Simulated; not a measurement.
in.yaml

```yaml
crystal:
  periodic: [false, false, false]
  atoms:
    - {symbol: B, position_ang: [-0.122940, 0.002790, 1.577572]}
    - {symbol: Na, position_ang: [0.021478, 0.002790, -0.877042]}
    - {symbol: H, position_ang: [0.437797, -1.183862, 1.540128]}
    - {symbol: H, position_ang: [0.390957, 1.090314, 1.543256]}
basis:
  gaussian: {orbitals: STO-3G}
magnetization: {spin_polarized: false, initial_magnetization: 2}
correlation: {active_space: {window: {electrons: 4, orbitals: 4}, places: [1, 2]}}
```

```sh
$ dft run in.yaml --threads 1 --pin off --events-out ev --progress --plain --max-ram 2393MiB
```

**Question.** One thing in this input was set wrong on purpose, beside settings that are merely unusual. What is the gravest fault, and what does the program do?

**Answer.** Two definitions of the active space. How the run ends: refused.
```
Error: invalid value for `correlation.active_space`: name one of window, places and ras
```

The run behind this (4 atoms in its input) lasted 0.03 s of wall time on one thread of Arm Neoverse V1. The host was shared, and the program was a development build.
